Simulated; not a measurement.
`Cc1ccno1` + H₂ → `c1cnoc1` + CH₄ at 500 K and 1 bar (hydrogenolysis of a C–C bond).

Calculated with an electronic-structure code (gas phase, PBE0-D4/def2-TZVP geometries, no zero-point term in ΔE). CBS: MP2 limit from def2 TZ/QZ plus the TZ coupled-cluster correction, frozen cores. This one scheme is used for every species.

```json
{"species": "`Cc1ccno1`", "CCSD(T)/CBS energy (Eh)": "-285.03494", "H − E (kJ/mol)": "264.4", "S (J/(mol·K))": "361.3"}
{"species": "H₂", "CCSD(T)/CBS energy (Eh)": "-1.17544", "H − E (kJ/mol)": "41.0", "S (J/(mol·K))": "145.5"}
{"species": "`c1cnoc1`", "CCSD(T)/CBS energy (Eh)": "-245.76509", "H − E (kJ/mol)": "181.2", "S (J/(mol·K))": "309.7"}
{"species": "CH₄", "CCSD(T)/CBS energy (Eh)": "-40.46206", "H − E (kJ/mol)": "135.6", "S (J/(mol·K))": "206.8"}
```

H − E and S are ideal-gas, rigid-rotor, harmonic terms from PBE0-D4/def2-TZVP. For small species the MP2-based limit differs from directly extrapolated CCSD(T) by up to some mEh (0.8 for H₂); such offsets cancel only in part. 1 Eh = 2625.50 kJ/mol, R = 8.31446 J/(mol·K).

By hand: ΔE, ΔH, ΔS and ΔG.

ΔE = (-245.76509) + (-40.46206) − (-285.03494) − (-1.17544) = -0.01677 Eh = -44.0 kJ/mol. Δ(H − E) = 181.2 + 135.6 − 264.4 − 41.0 = 11.4, so ΔH = -32.6 kJ/mol. ΔS = 309.7 + 206.8 − 361.3 − 145.5 = 9.7 J/(mol·K). ΔG = -32.6 − 500 × (9.7)/1000 = -37.5 kJ/mol.

By hand: the equilibrium constant, and the temperature at which ΔG would vanish if ΔH and ΔS stayed fixed.

log₁₀ K = −ΔG/(RT ln 10) = 3.9. ΔH and −TΔS have one sign here, so there is no such temperature.

The number of gas molecules stays the same, so ΔS is small and ΔH decides. A doubt of 5 kJ/mol in ΔE shifts log₁₀ K by 0.5 here. These are equilibria of isolated gas molecules and say nothing of rates. Largest T1 diagnostic: 0.016 (customary marks: 0.02 for closed shells, 0.045 for open ones).

Wall-clock times of runs on species here (2 to 11 atoms): PBE0-D4/def2-TZVP relaxation (4 runs), 0.15 to 29 s each; PBE0-D4/def2-TZVP vibrational analysis (4 runs), 0.15 s to 2.1 min each. They ran on 2 to 4 threads of Arm Neoverse V2 or Intel Xeon Platinum 8488C (where recorded). Some hosts were shared, and the program was a development build.
